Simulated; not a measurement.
in.yaml

```yaml
crystal:
  periodic: [false, false, false]
  atoms:
    - {symbol: Al, position_ang: [0.000000, -0.094422, 1.323032]}
    - {symbol: Na, position_ang: [0.000000, 0.063635, -1.648500]}
    - {symbol: H, position_ang: [0.000000, 1.076128, 2.183858]}
basis:
  gaussian: {orbitals: cc-pVDZ}
magnetization: {spin_polarized: false, initial_magnetization: 1}
correlation: {method: ccsd_t, electrons: outside_noble_gas}
accuracy: high
```

```sh
$ dft run in.yaml --threads 1 --pin off --events-out ev --progress --plain --max-ram 2393MiB
```

Problem. Roughly how long does this take on 1 thread of AMD EPYC 7B13, shared host, and how much host memory?

Solution. 4.7 s wall and 0.14 GiB.

```
837 factors; integrals over basis functions are off by at most 3.8e-9 eV
mean field evaluation 1: about -11001.1993 eV, gradient 5.9e0 eV
mean field evaluation 2: about -11001.2050 eV, gradient 5.9e0 eV
mean field evaluation 4: about -11001.5195 eV, gradient 3.5e-1 eV
mean field evaluation 8: about -11001.5268 eV, gradient 5.0e-2 eV
mean field evaluation 16: about -11001.1993 eV, gradient 5.9e0 eV
mean field evaluation 32: about -11001.5268 eV, gradient 3.5e-3 eV
mean field evaluation 64: about -10997.9770 eV, gradient 1.6e-5 eV
mean field evaluation 96: about -11001.5275 eV, gradient 4.4e-1 eV
mean field evaluation 128: about -11001.5260 eV, gradient 1.9e-1 eV
mean field evaluation 160: about -10994.5687 eV, gradient 3.5e-1 eV
...
cycle  15  -2.28214176 eV  change   -3.7e-8 eV  update   3.4e-8
cycle  16  -2.28214175 eV  change    8.7e-9 eV  update   2.4e-8
cycle  17  -2.28214181 eV  change   -6.7e-8 eV  update   8.2e-8
cycle  18  -2.28214183 eV  change   -1.3e-8 eV  update   3.0e-8
cycle  19  -2.28214183 eV  change   -2.7e-9 eV  update   1.1e-8
cycle  20  -2.28214183 eV  change   7.1e-10 eV  update   5.3e-9
cycle  21  -2.28214183 eV  change  -1.5e-10 eV  update   2.9e-9
cycle  22  -2.28214183 eV  change   2.1e-10 eV  update   1.6e-9
cycle  23  -2.28214183 eV  change   3.6e-10 eV  update  8.1e-10
cycle  24  -2.28214183 eV  change   1.1e-10 eV  update  4.1e-10
perturbative correction -0.05234815 eV, -0.0019237592 hartree
Total energy: -11003.86130036 eV, -404.3844441031 hartree
```
